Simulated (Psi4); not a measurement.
# CH5BN (SMILES B[N]C): a chain of runs, part 3 of 3

Psi4 1.11. Earlier steps stand in the parts before.

## 6. The singlet anion: a structure relaxation at PBE0/def2-SVPD (density fitting) (run 5)

job.inp

```
memory 1600 mb

molecule m {
  -1 1
  B     -0.70245844     2.09145061    -1.82191330
  N      0.08517941     0.48164017    -0.04838833
  C      0.65763981    -1.56776215     1.49132650
  H     -1.91896964     1.29327376    -3.60966036
  H     -0.22860017     4.33350672    -1.68496485
  H     -0.16648298    -1.37832466     3.39665421
  H      2.71198754    -1.87769991     1.66159650
  H     -0.15101935    -3.30836620     0.65054578
  units bohr
  symmetry c1
}

set {
  reference rks
  geom_maxiter 50
}

opt('pbe0/def2-SVPD')
```

Run with:

```console
$ psi4 -n 1 job.inp job.out
```

job.out:

```text
Psi4 1.11 release

gradient() will perform analytic gradient computation.

   => Loading Basis Set <=

    Name: DEF2-SVPD
    Role: ORBITAL
    Keyword: BASIS

         ---------------------------------------------------------
                                   SCF
                              RKS Reference
                        1 Threads,   1525 MiB Core
         ---------------------------------------------------------

  ==> Geometry <==

    Molecular point group: c1
    Full point group: C1

    Geometry (in Bohr), charge = -1, multiplicity = 1:

       Center              X                  Y                   Z               Mass
    ------------   -----------------  -----------------  -----------------  -----------------
         B           -0.740500345331     1.853367132439    -1.764311198273    11.009305360000
         N            0.047137504669     0.243556692439     0.009213771727    14.003074004430
         C            0.619597904669    -1.805845627561     1.548928601727    12.000000000000
[... 4 lines of this table left out ...]
         H           -0.189061255331    -3.546449677561     0.708147881727     1.007825032230

  Running in c1 symmetry.

  Rotational constants: A =      3.00258  B =      0.27711  C =      0.26678 [cm^-1]
  Rotational constants: A =  90014.97576  B =   8307.55641  C =   7997.80699 [MHz]
  Nuclear repulsion =   63.624611998078009

  Charge       = -1
  Multiplicity = 1
  Electrons    = 24
  Nalpha       = 12
  Nbeta        = 12

  ==> Algorithm <==

  SCF Algorithm Type is DF.
  DIIS enabled.
  MOM disabled.
  Fractional occupation disabled.
  Guess Type is SAD.
  Energy threshold   = 1.00e-08
  Density threshold  = 1.00e-08
  Integral threshold = 1.00e-12

  ==> Primary Basis <==

  Basis Set: DEF2-SVPD
    Blend: DEF2-SVPD
    Number of shells: 44
    Number of basis functions: 100
    Number of Cartesian functions: 106
    Spherical Harmonics?: true
    Max angular momentum: 2

  ==> DFT Potential <==

   => LibXC <=

    Version 7.1.2

   => Composite Functional: PBE0 <=

    PBE0 Hyb-GGA Exchange-Correlation Functional

    Deriv               =              1
    GGA                 =           TRUE
    Meta                =          FALSE

    Exchange Hybrid     =           TRUE
    MP2 Hybrid          =          FALSE

   => Exchange Functionals <=

    0.7500   Perdew, Burke & Ernzerhof

   => Exact (HF) Exchange <=

    0.2500               HF

   => Correlation Functionals <=

    1.0000   Perdew, Burke & Ernzerhof

   => LibXC Density Thresholds  <==

    XC_HYB_GGA_XC_PBEH:  1.00E-15

   => Molecular Quadrature <=

    Radial Scheme          =       TREUTLER
    Pruning Scheme         =           NONE
    Nuclear Scheme         =       TREUTLER

    Blocking Scheme        =         OCTREE
    BS radius alpha        =              1
    Pruning alpha          =              1
    Radial Points          =             75
    Spherical Points       =            302
    Total Points           =         174425
    Total Blocks           =           1365
    Max Points             =            255
    Max Functions          =            100
    Weights Tolerance      =       1.00E-15

   => Loading Basis Set <=

    Name: (DEF2-SVPD AUX)
    Role: JKFIT
    Keyword: DF_BASIS_SCF

  ==> Integral Setup <==

  DFHelper Memory: AOs need 0.026 GiB; user supplied 0.657 GiB.
  SCF_SUBTYPE=INCORE selected. In-core MEM_DF algorithm will be used.
  Using in-core AOs.

  ==> MemDFJK: Density-Fitted J/K Matrices <==

    J tasked:                   Yes
    K tasked:                   Yes
    wK tasked:                   No
    Memory [MiB]:               672
    Algorithm:                 Core
    Schwarz Cutoff:           1E-12
    Mask sparsity (%):       0.0800
    Fitting Condition:        1E-10

   => Auxiliary Basis Set <=

  Basis Set: (DEF2-SVPD AUX)
    Blend: DEF2-UNIVERSAL-JKFIT
    Number of shells: 105
    Number of basis functions: 317
    Number of Cartesian functions: 371
    Spherical Harmonics?: true
    Max angular momentum: 4

  Cached 100.0% of DFT collocation blocks in 0.461 [GiB].

  Minimum eigenvalue in the overlap matrix is 9.6479424092E-05.
  Reciprocal condition number of the overlap matrix is 1.1090079668E-05.
    Using symmetric orthogonalization.

  ==> Pre-Iterations <==

  SCF Guess: Superposition of Atomic Densities via on-the-fly atomic UHF (no occupation information).

   -------------------------
    Irrep   Nso     Nmo
   -------------------------
     A        100     100
   -------------------------
    Total     100     100
   -------------------------

  ==> Iterations <==

                           Total Energy        Delta E     RMS |[F,P]|

   @DF-RKS iter SAD:  -119.77419371412961   -1.19774e+02   0.00000e+00
   @DF-RKS iter   1:  -120.03226271962069   -2.58069e-01   8.63459e-03 DIIS/ADIIS
   @DF-RKS iter   2:  -117.80919852207420    2.22306e+00   1.82579e-02 DIIS/ADIIS
   @DF-RKS iter   3:  -120.42008517398865   -2.61089e+00   2.76036e-03 DIIS/ADIIS
   @DF-RKS iter   4:  -120.44980089259556   -2.97157e-02   1.37617e-03 DIIS/ADIIS
   @DF-RKS iter   5:  -120.45975289768323   -9.95201e-03   1.45499e-04 DIIS/ADIIS
   @DF-RKS iter   6:  -120.45987578066169   -1.22883e-04   3.50967e-05 DIIS
   @DF-RKS iter   7:  -120.45988131796476   -5.53730e-06   9.66970e-06 DIIS
   @DF-RKS iter   8:  -120.45988171513407   -3.97169e-07   4.51536e-06 DIIS
   @DF-RKS iter   9:  -120.45988181959437   -1.04460e-07   4.82049e-07 DIIS
   @DF-RKS iter  10:  -120.45988182093524   -1.34087e-09   3.75868e-08 DIIS
   @DF-RKS iter  11:  -120.45988182094767   -1.24345e-11   9.64145e-09 DIIS
  Energy and wave function converged.

[... 38 lines left out ...]
    Empirical Dispersion Energy =           0.0000000000000000
[... 142 lines left out ...]
	Measures of convergence in internal coordinates in au.
[... 149 lines left out ...]
   @DF-RKS iter   3:  -120.46783157742256   -1.99948e-04   6.87478e-05 DIIS
[... 7 lines left out ...]
  Energy and wave function converged.
[... 21 lines left out ...]
    VV10 Nonlocal Energy =                  0.0000000000000000
[... 115 lines left out ...]
	   Step    Total Energy     Delta E     Max Force     RMS Force      Max Disp      RMS Disp
[... 114 lines left out ...]
   @DF-RKS iter   4:  -120.47387782731288   -3.32081e-05   1.64016e-05 DIIS
[... 18 lines left out ...]
  @DF-RKS Final Energy:  -120.47387976811822
[... 24 lines left out ...]
 Dipole X            :          0.2152379            0.1676867            0.3829246
[... 171 lines left out ...]
    Weights Tolerance      =       1.00E-15
[... 44 lines left out ...]
   @DF-RKS iter   6:  -120.48110183302133   -1.54256e-06   2.51715e-06 DIIS
[... 21 lines left out ...]
    Nuclear Repulsion Energy =             64.2707133652432390
[... 21 lines left out ...]
 Dipole Y            :          1.8524130           -2.8100397           -0.9576266
[... 207 lines left out ...]
                           Total Energy        Delta E     RMS |[F,P]|
[... 8 lines left out ...]
   @DF-RKS iter   7:  -120.48417933006637   -1.24578e-08   5.62957e-07 DIIS
[... 21 lines left out ...]
    One-Electron Energy =                -292.1841048428643717
[... 21 lines left out ...]
 Dipole Z            :          0.2837965            0.4882981            0.7720946
[... 208 lines left out ...]
   @DF-RKS iter   0:  -120.49082202816706   -1.20491e+02   9.03118e-03
[... 7 lines left out ...]
   @DF-RKS iter   8:  -120.46258913228446   -4.48213e-09   1.47888e-07 DIIS
[... 21 lines left out ...]
    Two-Electron Energy =                 124.4025309153327896
[... 63 lines left out ...]
    Weights Tolerance      =       1.00E-15
[... 166 lines left out ...]
   @DF-RKS iter   1:  -120.48083057598058   -5.65552e-02   9.38692e-04 DIIS/ADIIS
[... 7 lines left out ...]
   @DF-RKS iter   9:  -120.48608220882548   -3.69198e-11   8.26143e-09 DIIS
[... 21 lines left out ...]
    Empirical Dispersion Energy =           0.0000000000000000
[... 111 lines left out ...]
	Measures of convergence in internal coordinates in au.
[... 107 lines left out ...]
   @DF-RKS iter   3:  -120.48781028275936   -2.38824e-02   9.17697e-05 DIIS
[... 7 lines left out ...]
  Energy and wave function converged.
[... 21 lines left out ...]
    VV10 Nonlocal Energy =                  0.0000000000000000
[... 115 lines left out ...]
	   Step    Total Energy     Delta E     Max Force     RMS Force      Max Disp      RMS Disp
[... 108 lines left out ...]
   @DF-RKS iter   4:  -120.48871391854556   -6.13190e-06   1.32531e-05 DIIS
[... 18 lines left out ...]
  @DF-RKS Final Energy:  -120.48871501102991
[... 24 lines left out ...]
 Dipole X            :          0.5707068           -0.3873027            0.1834042
[... 171 lines left out ...]
    Weights Tolerance      =       1.00E-15
[... 38 lines left out ...]
   @DF-RKS iter   6:  -120.48876307947040   -2.98259e-09   3.66538e-07 DIIS
[... 21 lines left out ...]
    One-Electron Energy =                -293.0012669726605736
[... 21 lines left out ...]
 Dipole Z            :          0.3871040            0.2303139            0.6174178
[... 191 lines left out ...]
   @DF-RKS iter   0:  -120.48922631276757   -1.20489e+02   7.19659e-05
[... 7 lines left out ...]
  Energy and wave function converged.
[... 21 lines left out ...]
    VV10 Nonlocal Energy =                  0.0000000000000000
[... 115 lines left out ...]
	   Step    Total Energy     Delta E     Max Force     RMS Force      Max Disp      RMS Disp
[... 97 lines left out ...]
   @DF-RKS iter   4:  -120.48877869089704   -1.51745e-08   8.17114e-07 DIIS
[... 21 lines left out ...]
    One-Electron Energy =                -293.0683748698579620
[... 21 lines left out ...]
 Dipole Z            :          0.3929707            0.2165541            0.6095248
[... 191 lines left out ...]
   @DF-RKS iter   0:  -120.48881026328273   -1.20489e+02   2.54844e-05
[... 7 lines left out ...]
  Energy and wave function converged.
[... 16 lines left out ...]
    Virtual:

      13A      0.183073    14A      0.198784    15A      0.226655
      16A      0.263814    17A      0.268539    18A      0.276362
      19A      0.291185    20A      0.302735    21A      0.306676
[... 25 lines of this table left out ...]
      97A      3.154880    98A      3.277831    99A      3.423531
     100A      3.492659

    Final Occupation by Irrep:
              A
    DOCC [    12 ]
    NA   [    12 ]
    NB   [    12 ]

  @DF-RKS Final Energy:  -120.48877897423255

   => Energetics <=

    Nuclear Repulsion Energy =             63.8247666489356575
    One-Electron Energy =                -293.0740574353590091
    Two-Electron Energy =                 122.6169621316080480
    DFT Exchange-Correlation Energy =     -13.8564503194172346
    Empirical Dispersion Energy =           0.0000000000000000
    VV10 Nonlocal Energy =                  0.0000000000000000
    Total Energy =                       -120.4887789742325452

Computation Completed

Properties will be evaluated at   0.000000,   0.000000,   0.000000 [a0]

Properties computed using the SCF density matrix

 Multipole Moments:

 ------------------------------------------------------------------------------------
     Multipole            Electronic (a.u.)      Nuclear  (a.u.)        Total (a.u.)
 ------------------------------------------------------------------------------------

 L = 1.  Multiply by 2.5417464519 to convert [e a0] to [Debye]
 Dipole X            :          0.5576333           -0.3659155            0.1917177
 Dipole Y            :          1.8476240           -2.8539480           -1.0063241
 Dipole Z            :          0.3939741            0.2141568            0.6081308
 Magnitude           :                                                    1.1913299

 ------------------------------------------------------------------------------------

	total time  =          6 seconds =       0.10 minutes

         ------------------------------------------------------------
                                   SCF GRAD
         ------------------------------------------------------------

  ==> Geometry <==

    Molecular point group: c1
    Full point group: C1

    Geometry (in Bohr), charge = -1, multiplicity = 1:

       Center              X                  Y                   Z               Mass
    ------------   -----------------  -----------------  -----------------  -----------------
         B           -0.769812708732     1.502032358148    -1.711083503318    11.009305360000
         N            0.392921099645     0.722321853766     0.444593675327    14.003074004430
         C            0.375364948731    -1.866275602137     1.160829297485    12.000000000000
[... 4 lines of this table left out ...]
         H           -0.653439366481    -3.152571470052    -0.176600312002     1.007825032230

  Nuclear repulsion =   63.824766648935658

   => Molecular Quadrature <=

    Radial Scheme          =       TREUTLER
    Pruning Scheme         =           NONE
    Nuclear Scheme         =       TREUTLER

    Blocking Scheme        =         OCTREE
    BS radius alpha        =              1
    Pruning alpha          =              1
    Radial Points          =             75
    Spherical Points       =            302
    Total Points           =         174210
    Total Blocks           =           1368
    Max Points             =            256
    Max Functions          =            100
    Weights Tolerance      =       1.00E-15

  -Total Gradient:
     Atom            X                  Y                   Z
    ------   -----------------  -----------------  -----------------
       1        0.000005529352    -0.000068681029     0.000016525466
       2        0.000017145150     0.000061394752     0.000018239537
       3       -0.000011247916    -0.000058276276    -0.000001407832
[... 4 lines of this table left out ...]
       8       -0.000001460879    -0.000015411169     0.000002187174

	total time  =          2 seconds =       0.03 minutes

    			-----------------------------------------

    			 OPTKING 3.0: for geometry optimizations

    			        with contributions from

    			-----------------------------------------

	                            ===> Fragment 1 <==

	 Z (Atomic Numbers)          Masses                          Geom
	       5.000000            11.009305         -0.76981271  1.50203236 -1.71108350
	       7.000000            14.003074          0.39292110  0.72232185  0.44459368
	       6.000000            12.000000          0.37536495 -1.86627560  1.16082930
[... 4 lines of this table left out ...]
	       1.000000             1.007825         -0.65343937 -3.15257147 -0.17660031

	 - Coordinate -           - BOHR/RAD -       - ANG/DEG -
	 R(1,2)           =         2.570378           1.360185
	 R(1,4)           =         2.372374           1.255406
	 R(1,5)           =         2.340890           1.238746
[... 18 lines of this table left out ...]
	 D(3,2,1,5)       =        -3.141578        -179.999157

	        --- Internal Coordinate Step in ANG or DEG, aJ/ANG or AJ/DEG ---
	-------------------------------------------------------------------------------
	           Coordinate      Previous         Force          Change          New
	           ----------      --------        ------          ------        ------
	               R(1,2)       1.36019        0.00004       -0.00000       1.36018
	               R(1,4)       1.25541       -0.00008       -0.00001       1.25540
	               R(1,5)       1.23875       -0.00018       -0.00005       1.23870
[... 18 lines of this table left out ...]
	           D(3,2,1,5)    -179.99916        0.00000        0.00488    -179.99428
	-------------------------------------------------------------------------------

	                                 ==> Convergence Check <==

	Measures of convergence in internal coordinates in au.

	Criteria marked as inactive (o), active & met (*), and active & unmet ( ).

	----------------------------------------------------------------------------------------------
	   Step    Total Energy     Delta E     Max Force     RMS Force      Max Disp      RMS Disp
	----------------------------------------------------------------------------------------------
	  Convergence Criteria     1.00e-06 *    3.00e-04 *             o    1.20e-03 *             o
	----------------------------------------------------------------------------------------------
	    13    -120.48877897   -2.79e-07 *    3.27e-05 *    1.54e-05 o    2.56e-04 *    1.05e-04 o  ~
	----------------------------------------------------------------------------------------------

Next Geometry in Ang
	Fragment 1 (Ang)

	    B  -0.4074205750   0.7949357710  -0.9054629449
	    N   0.2078936688   0.3821658778   0.2351950818
	    C   0.1986498131  -0.9875675582   0.6142806797
[... 4 lines of this table left out ...]
	    H  -0.3457605077  -1.6682504807  -0.0934710123

    Final optimized geometry and variables:
    Molecular point group: c1
    Full point group: C1

    Geometry (in Bohr), charge = -1, multiplicity = 1:

    B           -0.769812708732     1.502032358148    -1.711083503318
    N            0.392921099645     0.722321853766     0.444593675327
    C            0.375364948731    -1.866275602137     1.160829297485
[... 4 lines of this table left out ...]
    H           -0.653439366481    -3.152571470052    -0.176600312002

    Psi4 run time: 0:02:10.49

[set-up sections that repeat, and orbital energies of the middle runs, are left out above]
```

Standard output:

```text
Optimizer: Optimization complete!
```

Run time: 2.2 min. Hardware: 1 thread of AMD EPYC 7R43 (Zen 3), shared host; peak memory 0.77 GiB.

Step by step:

| step | energy from the first frame kept (eV) | largest force (eV/Å) |
| --- | --- | --- |
| 0 | 0.0000 | 1.9659 |
| 1 | -0.2170 | 1.0626 |
| 2 | -0.3809 | 1.1403 |
| 3 | -0.5774 | 3.1340 |
| 4 | -0.6612 | 0.9168 |
| 5 | -0.0737 | 2.4730 |
| 6 | -0.7129 | 1.3100 |
| 7 | -0.7615 | 0.6361 |
| 8 | -0.7846 | 0.1456 |
| 9 | -0.7859 | 0.0623 |
| 10 | -0.7862 | 0.0247 |
| 11 | -0.7863 | 0.0074 |
| 12 | -0.7863 | 0.0036 |

After the run. Bond lengths: B1–N2 1.360 Å, N2–C3 1.421 Å, B1–H4 1.255 Å, B1–H5 1.239 Å, C3–H6 1.115 Å, C3–H7 1.115 Å, C3–H8 1.123 Å. Angles: B1–N2–C3 120.9°, N2–B1–H4 122.5°, N2–B1–H5 122.0°, N2–C3–H6 112.3°, N2–C3–H7 112.3°, N2–C3–H8 114.8°, H4–B1–H5 115.5°, H6–C3–H7 104.4°, H6–C3–H8 106.1°, H7–C3–H8 106.1°.

## 7. Results

This closing draws on all 3 parts.

| quantity | value |
| --- | --- |
| run 1, UPBE0/def2-SVPD: total energy at the end | -120.43318 Eh |
| run 1, UPBE0/def2-SVPD: dipole moment | 2.10 D |
| run 1, UPBE0/def2-SVPD: HOMO energy (highest over α and β) | -7.10 eV |
| run 1, UPBE0/def2-SVPD: LUMO energy (lowest over α and β) | -2.68 eV |
| run 1, UPBE0/def2-SVPD: ⟨S²⟩ | 0.759 |
| singlet cation, run 2: total energy | -120.08762 Eh |
| singlet cation, run 2: HOMO energy | -15.27 eV |
| singlet cation, run 2: LUMO energy | -11.59 eV |
| singlet cation, run 2: HOMO–LUMO gap | 3.68 eV |
| singlet anion, run 4: total energy | -120.45988 Eh |
| singlet anion, run 4: HOMO energy | 1.19 eV |
| singlet anion, run 4: LUMO energy | 4.80 eV |
| singlet anion, run 4: HOMO–LUMO gap (to an unbound level, set by the basis) | 3.61 eV |
| singlet anion, run 5: total energy at the end | -120.48878 Eh |
| singlet anion, run 5: HOMO energy | -0.28 eV |
| singlet anion, run 5: LUMO energy | 4.98 eV |
| singlet anion, run 5: HOMO–LUMO gap (to an unbound level, set by the basis) | 5.26 eV |
| singlet cation, run 3 | no result (not converged) |
| adiabatic electron affinity (to the singlet anion, no zero-point term) | 1.513 eV |

The adiabatic electron affinity (to the singlet anion, no zero-point term) is 1.51 eV (146 kJ/mol). The optimisation (run 1, UPBE0/def2-SVPD) took 8 steps and changed the energy by -0.006 eV. The HOMO (singlet anion, run 4) lies at positive energy, 1.19 eV; only total energies tell whether the electron is bound. The optimisation (singlet anion, run 5) took 13 steps and changed the energy by -0.786 eV. 1 of the 5 runs did not end normally.
